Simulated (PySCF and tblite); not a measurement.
Values are calculated unless marked as measured or tabulated.
## Conformers and averaged properties: C3H4O2, numbered as in [CH2:1]=[CH:2][O:3][CH:4]=[O:5]

Free energies: PBE0-D3(BJ)/def2-TZVP on PBE0-D3(BJ)/def2-SVP structures plus GFN2-xTB thermal terms, symmetry and mirror images included. Conformers within 4 kcal/mol (GFN2-xTB free energy) were kept, 5 at most. GIAO shieldings: PBE0/pcSseg-1. Shifts are against TMS (¹H), TMS (¹³C) at the same level; of two unlike H on one atom, a is the less shielded. Codes: tblite and PySCF.

Torsions listed: C1–C2–O3–C4, C2–O3–C4–O5.

```
conformer     shape  symmetry  E(GFN2) kcal/mol  E(DFT) kcal/mol  G(298.15 K) kcal/mol  weight %  dipole D
        1  180°, 0°        Cs              0.00             0.00                  0.00      99.2      1.63
        2    0°, 0°        Cs              1.01             2.84                  2.84       0.8      1.75
```

Weights (%) against temperature:

```
 T (K)      1    2  S(mix) cal/mol/K
   150  100.0  0.0              0.00
   200   99.9  0.1              0.01
   250   99.7  0.3              0.04
298.15   99.2  0.8              0.10
   400   97.3  2.7              0.24
```

Averaged shifts at 298.15 K. ¹H: 7.80 (H2, 1H), 7.72 (H4, 1H), 5.24 (H1a, 1H), 4.88 (H1b, 1H) ppm. ¹³C: 159.7 (C4), 146.5 (C2), 103.5 (C1) ppm.

Coordinates of conformer 1 (Å):

```xyz
9

C    -1.707    0.462    0.039
C    -0.559   -0.161   -0.200
O     0.621    0.542   -0.217
C     1.762   -0.129   -0.452
O     1.857   -1.301   -0.658
H    -2.637   -0.108    0.051
H    -1.743    1.538    0.225
H    -0.452   -1.231   -0.393
H     2.605    0.590   -0.422
```

Coordinates of conformer 2 (Å):

```xyz
9

C    -1.359    0.252    0.219
C    -0.589   -0.509   -0.557
O     0.752   -0.786   -0.442
C     1.540   -0.301    0.528
O     1.222    0.427    1.418
H    -2.412    0.339   -0.054
H    -0.988    0.778    1.096
H    -0.976   -1.031   -1.436
H     2.564   -0.696    0.363
```

Shifts are unscaled: against experiment ¹³C can be off by 15 ppm or more and ¹H by 0.8 ppm.

Search and properties took 23 s on 1 thread of Arm Neoverse V1, shared host (rough), launched as `OMP_NUM_THREADS=1 python ens_run.py task.json out`.
